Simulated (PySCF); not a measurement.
C4H8N2.
Structure used (PBE0-D3(BJ)/def2-SVP), in Å, numbered top down from 1:
```
atom  x, y, z in Å
C1     2.2980    0.3353   -0.7459
N2     1.6516   -0.7525   -0.6322
N3     1.1940   -1.1389    0.5611
C4    -0.0562   -1.0916    0.8100
C5    -1.1143   -0.5374   -0.0923
C6    -1.4382    0.9279    0.1980
H7     2.4591    1.0265    0.0976
H8     2.7183    0.5853   -1.7254
H9    -0.3514   -1.4896    1.7903
H10   -0.7661   -0.6440   -1.1331
H11   -2.0270   -1.1454    0.0180
H12   -2.2653    1.2806   -0.4362
H13   -0.5654    1.5699    0.0057
H14   -1.7347    1.0754    1.2481
```

Level of theory: PBE0-D3(BJ)/def2-SVP geometry optimisation, gas phase in PySCF.

Masses are those of the commonest isotopes; rigid-rotor values at the optimised geometry. The values belong to one conformer with, in the numbering `[CH2:1]=[N:2]/[N:3]=[CH:4]\[CH2:5][CH3:6]`, C1–N2–N3–C4 108°, N3–C4–C5–C6 -94°.

(1) Give the principal moments of inertia and the rotational constants in MHz.

(2) What kind of rotor is it?

(3) Is it planar, by Δ = Ic − Ia − Ib?

(4) Give the other two planar moments, Paa and Pbb, and the rms extents of the mass along the axes.

(5) Which lines would a microwave search look for?

## Answers

(1) Ia = 80.35, Ib = 201.85, Ic = 249.24 u·Å²; 505379 MHz·u·Å²/I gives A = 6290, B = 2504, C = 2028 MHz.

(2) An asymmetric top; Ray's κ = -0.777.

(3) Not planar: Δ = Ic − Ia − Ib = -32.96 u·Å². For a rigid frame Δ = −2 Σ m c², so Σ m c² = 16.48 u·Å² lies off the ab plane: 7.18 from hydrogen and 9.30 from heavier atoms. The atom farthest from that plane is 1.41 Å away.

(4) Paa = Σ m a² = (Ib + Ic − Ia)/2 = 185.37 and Pbb = Σ m b² = (Ia + Ic − Ib)/2 = 63.87 u·Å². With the mass M = 84.07 u, the rms extents √(P/M) along a, b and c are 1.48, 0.87, 0.44 Å.

(5) The dipole components are |μa| = 1.56 D, |μb| = 1.44 D, |μc| = 0.46 D. Intensities carry the squares of the components, which stand as 1.00 : 0.85 : 0.09 (a : b : c). Some lines, for components of 0.1 D or more:

```json
{"type": "a", "branch": "Q", "J(Ka,Kc)": "1(1,0) ← 1(1,1)", "MHz": "476", "lower level (cm⁻¹)": "0.277"}
{"type": "a", "branch": "Q", "J(Ka,Kc)": "3(1,2) ← 3(1,3)", "MHz": "2854", "lower level (cm⁻¹)": "0.993"}
{"type": "c", "branch": "Q", "J(Ka,Kc)": "1(1,1) ← 1(0,1)", "MHz": "3786", "lower level (cm⁻¹)": "0.151"}
{"type": "b", "branch": "R", "J(Ka,Kc)": "2(0,2) ← 1(1,1)", "MHz": "5234", "lower level (cm⁻¹)": "0.277"}
{"type": "a", "branch": "Q", "J(Ka,Kc)": "5(1,4) ← 5(1,5)", "MHz": "7076", "lower level (cm⁻¹)": "2.274"}
{"type": "b", "branch": "R", "J(Ka,Kc)": "4(1,3) ← 3(2,2)", "MHz": "8314", "lower level (cm⁻¹)": "1.444"}
{"type": "b", "branch": "Q", "J(Ka,Kc)": "2(2,1) ← 2(1,2)", "MHz": "12787", "lower level (cm⁻¹)": "0.564"}
{"type": "b", "branch": "Q", "J(Ka,Kc)": "3(2,2) ← 3(1,3)", "MHz": "13526", "lower level (cm⁻¹)": "0.993"}
{"type": "c", "branch": "R", "J(Ka,Kc)": "2(1,1) ← 1(0,1)", "MHz": "13801", "lower level (cm⁻¹)": "0.151"}
{"type": "a", "branch": "R", "J(Ka,Kc)": "4(0,4) ← 3(0,3)", "MHz": "17723", "lower level (cm⁻¹)": "0.900"}
{"type": "a", "branch": "R", "J(Ka,Kc)": "4(2,3) ← 3(2,2)", "MHz": "18093", "lower level (cm⁻¹)": "1.444"}
{"type": "c", "branch": "Q", "J(Ka,Kc)": "3(3,1) ← 3(2,1)", "MHz": "19938", "lower level (cm⁻¹)": "1.451"}
{"type": "a", "branch": "R", "J(Ka,Kc)": "5(3,2) ← 4(3,1)", "MHz": "22827", "lower level (cm⁻¹)": "2.724"}
{"type": "c", "branch": "Q", "J(Ka,Kc)": "5(4,2) ← 5(3,2)", "MHz": "28006", "lower level (cm⁻¹)": "3.485"}
{"type": "b", "branch": "R", "J(Ka,Kc)": "3(3,1) ← 2(2,0)", "MHz": "33698", "lower level (cm⁻¹)": "0.992"}
{"type": "c", "branch": "R", "J(Ka,Kc)": "5(2,3) ← 4(1,3)", "MHz": "33711", "lower level (cm⁻¹)": "1.721"}
{"type": "c", "branch": "Q", "J(Ka,Kc)": "5(5,1) ← 5(4,1)", "MHz": "36130", "lower level (cm⁻¹)": "4.419"}
{"type": "b", "branch": "R", "J(Ka,Kc)": "4(3,1) ← 3(2,2)", "MHz": "38366", "lower level (cm⁻¹)": "1.444"}
{"type": "b", "branch": "R", "J(Ka,Kc)": "5(3,3) ← 4(2,2)", "MHz": "42424", "lower level (cm⁻¹)": "2.068"}
{"type": "c", "branch": "R", "J(Ka,Kc)": "5(3,3) ← 4(2,3)", "MHz": "43035", "lower level (cm⁻¹)": "2.047"}
{"type": "b", "branch": "R", "J(Ka,Kc)": "4(4,1) ← 3(3,0)", "MHz": "46300", "lower level (cm⁻¹)": "2.116"}
{"type": "c", "branch": "R", "J(Ka,Kc)": "5(5,0) ← 4(4,0)", "MHz": "58881", "lower level (cm⁻¹)": "3.660"}
```

Not checked by PBE0-D3(BJ)/def2-SVP frequencies. Zero-point vibration and centrifugal distortion are left out. A rigid rotor knows nothing of internal rotation, which can split or shift real lines. Quadrupole hyperfine structure (14N) is left out.

Hardware: one thread, Arm Neoverse V2 (aarch64), shared host. Cost: 56 s wall, 0.56 GiB resident at most. This is the geometry optimisation.
